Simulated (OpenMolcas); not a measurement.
# A workflow on C5H7N (3-methylpyrrole)

Aim: a single-point energy (HF/ANO-R1), then a single-point energy (CASSCF(10,10)/ANO-R1), then a single-point energy (CASPT2(10,10)/ANO-R1) of C5H7N (3-methylpyrrole). 

The results are computed with OpenMolcas 26.06.

### Step 1. The structure to begin with

C5H7N has 13 atoms, charge 0, and is taken as a singlet. As SMILES, `Cc1cc[nH]c1`. The shape is that of a GFN2-xTB optimisation.

Bond lengths: C1–C2 1.491 Å, C2–C3 1.415 Å, C3–C4 1.367 Å, C4–N5 1.358 Å, C2–C6 1.370 Å, N5–C6 1.361 Å, C1–H7 1.090 Å, C1–H8 1.089 Å, C1–H9 1.088 Å, C3–H10 1.072 Å, C4–H11 1.072 Å, N5–H12 1.006 Å, C6–H13 1.072 Å. Some angles: C1–C2–C3 126.3°, C1–C2–C6 127.2°, C3–C2–C6 106.5°, C2–C3–C4 107.6°, C3–C4–N5 108.2°, C4–N5–C6 109.2°, C2–C6–N5 108.6°, C2–C1–H7 110.5°, C2–C1–H8 110.5°, C2–C1–H9 110.5°.

### Step 2. The energy at HF/ANO-R1 (sfX2C, RICD fitting) (run 1)

File step1.input:

```
&gateway
 coord
 13
 angstrom
 C       -0.453810      -0.686350       1.761550
 C       -0.111180      -0.153220       0.411530
 C        0.531510      -0.862890      -0.629760
 C        0.660050      -0.011210      -1.690790
 N        0.124240       1.186140      -1.339720
 C       -0.346940       1.109250      -0.065020
 H        0.450610      -0.953110       2.308170
 H       -1.066580      -1.582820       1.673640
 H       -1.001460       0.057010       2.336610
 H        0.856730      -1.883780      -0.589100
 H        1.089860      -0.169220      -2.660480
 H        0.079630       2.000600      -1.927680
 H       -0.812660       1.949610       0.411040
 basis
 ANO-R1
 group
 NoSym
 ricd

&seward

&scf
 prorbitals
 0
```

Command:

```
$ export MOLCAS_MEM=1860
$ pymolcas step1.input > step1.log
```

What it wrote:

```text
--- Start Module: gateway ---
[...]
--- Stop Module: gateway /rc=_RC_ALL_IS_WELL_ ---
--- Start Module: seward ---
[...]
      Basis functions          119
--- Stop Module: seward /rc=_RC_ALL_IS_WELL_ ---
[...]
--- Start Module: scf ---
[...]
       Convergence after  12 Iterations
[...]
::    Total SCF energy                               -248.0219886893
[...]
      Total spin, S                                     0.0000000000
[...]
      Total electronic charge=   44.000000
      Total            charge=   -0.000000
[...]
      Dipole Moment (debye):
      Origin of the operator (angstrom)=    0.0578    0.1082   -0.2436
                   X= -7.9099E-02               Y=  1.4352E+00               Z= -1.0147E+00           Total=  1.7595E+00
      Quadrupole Moment (debye*angstrom):
[...]
--- Stop Module: scf /rc=_RC_ALL_IS_WELL_ ---
[...]
```

Run time: 9 s. Hardware: 1 thread of Arm Neoverse V2, shared host; peak memory 0.084 GiB.

### Step 3. A single-point energy at CASSCF(10,10)/ANO-R1 (sfX2C, RICD fitting) (run 2)

File step2.input:

```
>>> EXPORT MOLCAS_PRINT=2

&GATEWAY
 Coord
 13
 angstrom
 C       -0.453810      -0.686350       1.761550
 C       -0.111180      -0.153220       0.411530
 C        0.531510      -0.862890      -0.629760
 C        0.660050      -0.011210      -1.690790
 N        0.124240       1.186140      -1.339720
 C       -0.346940       1.109250      -0.065020
 H        0.450610      -0.953110       2.308170
 H       -1.066580      -1.582820       1.673640
 H       -1.001460       0.057010       2.336610
 H        0.856730      -1.883780      -0.589100
 H        1.089860      -0.169220      -2.660480
 H        0.079630       2.000600      -1.927680
 H       -0.812660       1.949610       0.411040
 Basis = ANO-R1
 Group = NoSym
 RICD

&SEWARD

&RASSCF
 FileOrb = $CurrDir/step1.ScfOrb
 Spin = 1
 Nactel = 10 0 0
 Inactive = 17
 Ras2 = 10
 OrbListing = Nothing
 OrbAppear = Compact
```

Command:

```
$ export MOLCAS_MEM=1860
$ pymolcas step2.input > step2.log
```

What it wrote:

```text
--- Start Module: gateway ---
[...]
--- Stop Module: gateway /rc=_RC_ALL_IS_WELL_ ---
--- Start Module: seward ---
[...]
      Basis functions          119
--- Stop Module: seward /rc=_RC_ALL_IS_WELL_ ---
[...]
--- Start Module: rasscf ---
[...]
      Number of active orbitals                 10
[...]
      Spin quantum number                      0.0
[...]
      Active orbitals                           10
[...]
      Number of CSFs                         19404
[...]
      Number of root(s) required                 1
[...]
      Convergence after 40 iterations
[...]
      printout of CI-coefficients larger than  0.05 for root  1
      energy=    -248.122544
      conf/sym  1111111111     Coeff  Weight
             1  2222200000  -0.95296 0.90813
            27  2222020000   0.06130 0.00376
            41  2222000002   0.14624 0.02138
            52  222udu000d  -0.13613 0.01853
           102  2220220000   0.09784 0.00957
           184  2ud220u0d0  -0.05007 0.00251
[...]
      Natural orbitals and occupation numbers for root  1
      sym 1:   1.979536   1.983465   1.979373   1.946967   1.920556   0.055805   0.019467   0.019112   0.019134   0.076585
      ************************************************************************************************************************
      *                                                    Final results                                                     *
[...]
::    RASSCF root number  1 Total energy:   -248.12254398
[...]
      Total electronic charge=   44.000000
      Total            charge=   -0.000000
[...]
      Dipole Moment (debye):
      Origin of the operator (angstrom)=    0.0578    0.1082   -0.2436
                   X= -6.6567E-02               Y=  1.2376E+00               Z= -8.8009E-01           Total=  1.5201E+00
      Quadrupole Moment (debye*angstrom):
[...]
```

Wall time 33 s (1 thread of Arm Neoverse V2, shared host); peak memory 0.084 GiB.

### Step 4. A single-point energy at CASPT2(10,10)/ANO-R1 (sfX2C, RICD fitting, ipea shift 0.25 Eh, pt2 variant SS) (run 3)

File step3.inp:

```
&GATEWAY
  Coord
  13
  angstrom
  C       -0.453810      -0.686350       1.761550
  C       -0.111180      -0.153220       0.411530
  C        0.531510      -0.862890      -0.629760
  C        0.660050      -0.011210      -1.690790
  N        0.124240       1.186140      -1.339720
  C       -0.346940       1.109250      -0.065020
  H        0.450610      -0.953110       2.308170
  H       -1.066580      -1.582820       1.673640
  H       -1.001460       0.057010       2.336610
  H        0.856730      -1.883780      -0.589100
  H        1.089860      -0.169220      -2.660480
  H        0.079630       2.000600      -1.927680
  H       -0.812660       1.949610       0.411040
  Basis
  ANO-R1
  Group
  NoSym
  RICD

&SEWARD

&RASSCF
  FileOrb
  $CurrDir/step2.RasOrb
  Spin
  1
  Nactel
  10 0 0
  Inactive
  17
  Ras2
  10
  OrbListing
  Nothing
  OrbAppear
  Compact

&CASPT2
  Imaginary
  0.2
```

Command:

```
$ export MOLCAS_MEM=1860
$ pymolcas step3.inp > step3.log
```

What it wrote:

```text
[...]
      Basis functions          119
[...]
--- Start Module: rasscf ---
[...]
      Number of active orbitals                 10
[...]
      Spin quantum number                      0.0
[...]
      Active orbitals                           10
[...]
      Number of CSFs                         19404
[...]
      Number of root(s) required                 1
[...]
      Convergence after  5 iterations
[...]
      printout of CI-coefficients larger than  0.05 for root  1
      energy=    -248.122544
      conf/sym  1111111111     Coeff  Weight
             1  2222200000   0.95296 0.90813
            27  2222020000  -0.06130 0.00376
            41  2222000002  -0.14623 0.02138
            52  222udu000d   0.13613 0.01853
           102  2220220000  -0.09784 0.00957
           184  2ud220u0d0   0.05018 0.00252
[...]
      Natural orbitals and occupation numbers for root  1
      sym 1:   1.979536   1.983465   1.979373   1.946966   1.920558   0.055805   0.019467   0.019111   0.019134   0.076584
      ************************************************************************************************************************
      *                                                    Final results                                                     *
[...]
::    RASSCF root number  1 Total energy:   -248.12254398
[...]
      Total electronic charge=   44.000000
      Total            charge=   -0.000000
[...]
      Dipole Moment (debye):
      Origin of the operator (angstrom)=    0.0578    0.1082   -0.2436
                   X= -6.6564E-02               Y=  1.2376E+00               Z= -8.8013E-01           Total=  1.5201E+00
      Quadrupole Moment (debye*angstrom):
[...]
      E2 (Variational):          -0.7606489721
      Total energy:            -248.8831929554
[...]
      Reference weight:           0.79907
[...]
::    CASPT2 Root  1     Total energy:   -248.88319296
[...]
```

Run time: 27 s. Hardware: 1 thread of Arm Neoverse V2, shared host; peak memory 0.11 GiB.

### Step 5. Results

| quantity | value |
| --- | --- |
| run 1, HF/ANO-R1: total energy | -248.02199 Eh |
| run 1, HF/ANO-R1: dipole moment | 1.76 D |
| run 1, HF/ANO-R1: HOMO energy | -7.76 eV |
| run 1, HF/ANO-R1: LUMO energy | 3.25 eV |
| run 1, HF/ANO-R1: HOMO–LUMO gap | 11.00 eV |
| run 2, CASSCF(10,10)/ANO-R1: total energy | -248.12254 Eh |
| run 2, CASSCF(10,10)/ANO-R1: dipole moment (CASSCF density) | 1.52 D |
| run 3, CASPT2(10,10)/ANO-R1: total energy | -248.88319 Eh |
| run 3, CASPT2(10,10)/ANO-R1: dipole moment (CASSCF density) | 1.52 D |

What this shows: Mulliken charges (run 1, HF/ANO-R1) run from -0.19 on N5 to +0.16 on C2. Mulliken charges (run 2, CASSCF(10,10)/ANO-R1) run from -0.21 on N5 to +0.15 on C2.
